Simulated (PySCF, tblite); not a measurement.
# C3H15N2S+, an ion with solvent molecules: infrared bands, interaction energy and NMR shifts

What infrared bands, interaction energy and NMR shifts should one expect for `C[S+](C)C` with 2 × `N`?

Programs: tblite 0.8.0 and PySCF 2.14.0. All values are calculated, for the isolated system unless a continuum is named. Atoms count from 0, parts from 1.

### Step 1. Starting point

21 atoms, charge 1, multiplicity 1; geometry: rigid parts in contact. Parts: 1 = atoms 0–12, `C[S+](C)C`, charge 1; 2 = atoms 13–16, `N`, charge 0; 3 = atoms 17–20, `N`, charge 0.

### Step 2. Search for minima with GFN2-xTB

What the job is given:

```
{"job": {"kind": "dock", "xc": "GFN2-xTB", "basis": "xTB"}, "charge": 1, "multiplicity": 1, "parts": [{"atoms": "0-12", "charge": 1, "multiplicity": 1}, {"atoms": "13-16", "charge": 0, "multiplicity": 1}, {"atoms": "17-20", "charge": 0, "multiplicity": 1}]}
C     -0.255792     1.600545     0.084226
S     -0.083747     0.001587     0.914315
C     -1.245550    -1.011274    -0.017266
C      1.484005    -0.552568     0.213449
H      0.526629     2.257597     0.452023
H     -0.176162     1.494700    -0.991967
H     -1.221713     2.018724     0.348945
H     -2.271154    -0.730063     0.265981
H     -1.113953    -0.874439    -1.085021
H     -1.044684    -2.046576     0.245902
H      1.472567    -0.490020    -0.868491
H      2.283580     0.054439     0.623888
H      1.637466    -1.588087     0.500055
N      1.780574    -2.918377    -1.655725
H      1.769260    -3.797742    -1.149574
H      2.755436    -2.719219    -1.855633
H      1.339481    -3.102967    -2.550525
N     -4.263238    -0.134131     0.370635
H     -4.664709    -0.959811    -0.062902
H     -4.565544     0.651813    -0.200226
H     -4.743475    -0.035683     1.260166
```

With the program's defaults for keys left out, this is: GFN2-xTB search for minima from random contacts, gas phase.

Run with:

```sh
$ OMP_NUM_THREADS=1 python cluster_run.py task.json out
```

One launch serves the whole session: the jobs run in the order shown.

Output:

```text
step      E/eV     max force
  0    -617.42819    0.112
  1    -617.42909    0.103
  2    -617.43098    0.085
  3    -617.43211    0.100
  4    -617.43420    0.117
  5    -617.43612    0.149
  6    -617.43870    0.182
  7    -617.44180    0.192
  8    -617.44600    0.248
  9    -617.45034    0.226
 10    -617.45330    0.135
 11    -617.45479    0.115
 12    -617.45589    0.115
 13    -617.45714    0.150
 14    -617.45838    0.119
 15    -617.45934    0.069
 16    -617.46006    0.070
 17    -617.46080    0.086
 18    -617.46166    0.091
 19    -617.46247    0.069
 20    -617.46318    0.069
 21    -617.46399    0.082
 22    -617.46518    0.131
 23    -617.46663    0.131
 24    -617.46777    0.072
 25    -617.46831    0.045
 26    -617.46854    0.040
 27    -617.46879    0.054
 28    -617.46911    0.052
 29    -617.46947    0.052
 30    -617.46984    0.054
 31    -617.47028    0.050
 32    -617.47090    0.074
 33    -617.47170    0.089
 34    -617.47251    0.080
 35    -617.47318    0.069
 36    -617.47377    0.062
 37    -617.47446    0.074
 38    -617.47530    0.089
 39    -617.47618    0.082
 40    -617.47675    0.052
 41    -617.47715    0.040
 42    -617.47746    0.047
 43    -617.47782    0.063
 44    -617.47845    0.074
 45    -617.47961    0.081
 46    -617.48112    0.089
 47    -617.48263    0.101
 48    -617.48453    0.110
 49    -617.48709    0.154
 50    -617.48986    0.146
 51    -617.49193    0.081
 52    -617.49307    0.076
 53    -617.49340    0.112
 54    -617.49434    0.074
 55    -617.49498    0.055
 56    -617.49622    0.053
 57    -617.49727    0.064
 58    -617.49852    0.081
 59    -617.49952    0.076
 60    -617.50128    0.075
 61    -617.50231    0.080
 62    -617.50333    0.075
 63    -617.50428    0.113
 64    -617.50567    0.083
 65    -617.50892    0.083
 66    -617.51065    0.103
 67    -617.51289    0.108
 68    -617.51446    0.105
 69    -617.51581    0.079
 70    -617.51678    0.065
 71    -617.51758    0.069
 72    -617.51836    0.071
 73    -617.51920    0.069
 74    -617.51993    0.066
 75    -617.52041    0.047
 76    -617.52070    0.042
 77    -617.52102    0.036
 78    -617.52148    0.057
 79    -617.52209    0.076
 80    -617.52283    0.073
 81    -617.52375    0.092
 82    -617.52502    0.126
 83    -617.52685    0.145
 84    -617.52956    0.181
 85    -617.53343    0.190
 86    -617.53882    0.188
 87    -617.54368    0.169
 88    -617.54796    0.175
 89    -617.55172    0.181
 90    -617.55574    0.118
 91    -617.55848    0.103
 92    -617.56114    0.115
 93    -617.56273    0.109
 94    -617.56407    0.096
 95    -617.56553    0.099
 96    -617.56808    0.103
 97    -617.57012    0.122
 98    -617.57428    0.139
 99    -617.58075    0.184
100    -617.58563    0.216
101    -617.58915    0.174
102    -617.59228    0.158
103    -617.59598    0.172
104    -617.60086    0.172
105    -617.60419    0.094
106    -617.60583    0.152
107    -617.60733    0.070
108    -617.60876    0.063
109    -617.60958    0.081
110    -617.61033    0.050
111    -617.61111    0.047
112    -617.61193    0.061
113    -617.61274    0.072
114    -617.61360    0.081
115    -617.61477    0.081
116    -617.61629    0.089
117    -617.61798    0.094
118    -617.61962    0.093
119    -617.62121    0.113
120    -617.62262    0.110
121    -617.62416    0.092
122    -617.62544    0.069
123    -617.62651    0.067
124    -617.62736    0.071
125    -617.62836    0.071
126    -617.62917    0.069
127    -617.62980    0.087
128    -617.63037    0.055
129    -617.63104    0.051
130    -617.63178    0.046
131    -617.63211    0.048
132    -617.63244    0.038
133    -617.63304    0.044
134    -617.63342    0.046
135    -617.63391    0.048
136    -617.63430    0.048
137    -617.63491    0.054
138    -617.63582    0.076
139    -617.63725    0.085
140    -617.63901    0.096
141    -617.64082    0.088
142    -617.64234    0.078
143    -617.64337    0.124
144    -617.64427    0.087
145    -617.64507    0.069
146    -617.64584    0.042
147    -617.64605    0.026
148    -617.64634    0.027
149    -617.64650    0.027
150    -617.64671    0.025
151    -617.64691    0.027
152    -617.64714    0.033
153    -617.64739    0.036
154    -617.64766    0.035
155    -617.64797    0.032
156    -617.64827    0.032
157    -617.64855    0.036
158    -617.64883    0.038
159    -617.64909    0.035
160    -617.64935    0.035
161    -617.64961    0.049
162    -617.64984    0.038
163    -617.65004    0.029
164    -617.65023    0.027
165    -617.65042    0.034
166    -617.65063    0.041
167    -617.65082    0.029
168    -617.65093    0.021
169    -617.65100    0.018
170    -617.65106    0.017
171    -617.65112    0.018
172    -617.65118    0.017
173    -617.65126    0.017
174    -617.65135    0.023
175    -617.65148    0.025
176    -617.65170    0.031
177    -617.65208    0.044
178    -617.65269    0.070
179    -617.65356    0.110
180    -617.65443    0.113
181    -617.65448    0.125
182    -617.65547    0.076
183    -617.65581    0.041
184    -617.65610    0.035
185    -617.65659    0.062
186    -617.65684    0.060
187    -617.65724    0.037
188    -617.65753    0.031
189    -617.65770    0.036
190    -617.65795    0.048
191    -617.65823    0.055
192    -617.65861    0.044
193    -617.65902    0.040
194    -617.65925    0.037
195    -617.65950    0.039
196    -617.65967    0.032
197    -617.65976    0.022
198    -617.65983    0.020
199    -617.65991    0.021
200    -617.65998    0.022
201    -617.65998    0.022
202    -617.66144    0.084
203    -617.66157    0.031
204    -617.66173    0.011

distinct minima (kcal/mol above the lowest): 0.00 2.32
binding energy -23.459 kcal/mol
```

It took 5.6 s on 1 thread of Intel Xeon 6975P-C, shared host.

Relaxation path:

```
step  energy from step 0 (eV)  largest force (eV/Å)
   0                   0.0000                0.1116
   8                  -0.0178                0.2481
  16                  -0.0319                0.0701
  24                  -0.0396                0.0721
  32                  -0.0427                0.0736
  40                  -0.0486                0.0521
  48                  -0.0563                0.1101
  56                  -0.0680                0.0538
  64                  -0.0775                0.0831
  72                  -0.0902                0.0704
  80                  -0.0946                0.0731
  88                  -0.1198                0.1744
  96                  -0.1399                0.1024
 104                  -0.1727                0.1719
 112                  -0.1837                0.0607
 120                  -0.1944                0.1099
 128                  -0.2022                0.0546
 136                  -0.2061                0.0477
 144                  -0.2161                0.0862
 152                  -0.2190                0.0328
 160                  -0.2212                0.0355
 168                  -0.2227                0.0206
 176                  -0.2235                0.0304
 184                  -0.2279                0.0348
 192                  -0.2304                0.0444
 200                  -0.2318                0.0217
 204                  -0.2335                0.0111
```

Close pairs (by a distance rule), those that changed most:

```
   bond  before (Å)  after (Å)  change (Å)
  C0–H6       1.085      1.100      +0.015
  C2–H7       1.101      1.086      -0.015
  C0–S1       1.810      1.800      -0.010
  S1–C2       1.801      1.807      +0.006
 C3–H10       1.084      1.089      +0.005
  S1–C3       1.804      1.809      +0.005
N13–H16       1.015      1.017      +0.002
  C2–H8       1.085      1.087      +0.002
```

Contacts between the parts in the structure taken on (a selection, picked against the atoms' radii; other short pairs can be missing):

```
    atoms  distance (Å)  kind (by distance and angle)  angle (°)
 H6···N17          1.95            weak hydrogen bond        172
H10···N13          2.21            weak hydrogen bond        157
 H8···N13          2.38            weak hydrogen bond        151
 H5···N13          2.44            weak hydrogen bond        149
```

Minima and a leading contact of each: 0.00 kcal/mol, H6···N17 1.95 Å (weak hydrogen bond); 2.33 kcal/mol, H4···N13 1.95 Å (weak hydrogen bond).

### Step 3. Infrared spectrum: GFN2-xTB

What the job is given:

```
{"job": {"kind": "ir", "xc": "GFN2-xTB", "basis": "xTB"}, "charge": 1, "multiplicity": 1, "parts": [{"atoms": "0-12", "charge": 1, "multiplicity": 1}, {"atoms": "13-16", "charge": 0, "multiplicity": 1}, {"atoms": "17-20", "charge": 0, "multiplicity": 1}]}
C     -0.599663     0.681415    -0.323082
S     -0.103587    -0.176234     1.179890
C     -0.802585    -1.798301     0.800267
C      1.632840    -0.514349     0.801081
H     -0.233361     1.701698    -0.278983
H     -0.189540     0.160436    -1.182515
H     -1.699750     0.680570    -0.349553
H     -1.883168    -1.697131     0.779427
H     -0.428775    -2.126884    -0.165619
H     -0.518565    -2.495782     1.582006
H      1.692976    -0.980679    -0.180857
H      2.177260     0.424749     0.817743
H      2.033902    -1.170411     1.567420
N      0.937242    -1.806504    -2.083893
H      1.390250    -2.711685    -1.988871
H      1.569790    -1.240393    -2.643488
H      0.121164    -1.966101    -2.668849
N     -3.636137     0.503816    -0.200391
H     -4.119942    -0.333260    -0.509970
H     -3.931610     1.248236    -0.824591
H     -4.009464     0.735236     0.715036
```

With the program's defaults for keys left out, this is: GFN2-xTB harmonic vibrations, gas phase.

Output:

```text
mode    cm-1     km/mol
  1      32.1      0.17
  2      36.5      0.16
  3      54.3      1.60
  4      63.7      1.75
  5      65.3      2.03
  6     104.2      0.15
  7     149.6      6.83
  8     167.2     12.07
  9     199.7      5.86
 10     213.5      7.49
 11     244.7     25.97
 12     252.8     12.67
 13     270.8     11.52
 14     306.8     30.22
 15     312.5     38.16
 16     325.5     54.61
 17     336.8     57.18
 18     363.7     10.00
 19     698.5      0.68
 20     737.0     21.81
 21     741.8     18.44
 22     881.5      0.94
 23     915.5      6.83
 24     925.4      7.66
 25     996.4     25.73
 26    1015.5     28.53
 27    1036.9     58.39
 28    1266.2    248.29
 29    1301.8    246.74
 30    1314.9     15.89
 31    1320.6      5.80
 32    1334.0      7.62
 33    1394.2      0.49
 34    1412.6     10.10
 35    1415.5     25.35
 36    1419.1     33.51
 37    1422.6      2.06
 38    1431.2     22.98
 39    1578.7     33.63
 40    1584.7     42.45
 41    1588.2     32.59
 42    1589.1     34.97
 43    2844.9    490.84
 44    3006.1     49.93
 45    3040.0     23.45
 46    3056.3     19.89
 47    3068.1      3.79
 48    3068.9      2.17
 49    3071.2      8.24
 50    3073.8      2.70
 51    3079.5      2.48
 52    3398.7      1.80
 53    3410.3      2.02
 54    3430.1      0.02
 55    3431.3      0.03
 56    3446.8      0.10
 57    3448.8      0.08
```

Run time: 0.85 s. Hardware: 1 thread of Intel Xeon 6975P-C, shared host; peak memory 0.19 GiB.

The strongest bands and the atoms that carry them:

```
cm⁻¹  km/mol                                   atoms
 326    54.6                      H16 36 %, H15 18 %
 337    57.2                      H14 37 %, H15 18 %
1037    58.4              H5 22 %, H10 14 %, H6 11 %
1266   248.3  H19 28 %, H20 28 %, H18 27 %, N17 16 %
1302   246.7  H14 28 %, H15 28 %, H16 27 %, N13 15 %
2845   490.8                                 H6 93 %
```

Strongest bands of the parts alone (cm⁻¹, km/mol): part 1: 1005 (36), 1412 (30), 1431 (41); part 2: 1161 (211), 1593 (28), 1593 (28); part 3: 1161 (211), 1593 (28), 1593 (28).

On forming the cluster at 298.15 K and 1 atm (harmonic, kcal/mol): zero-point energy +3.17, all enthalpy terms beyond the electronic energy +3.00, −TΔS +16.47.

(Continued in part 2 of 4.)
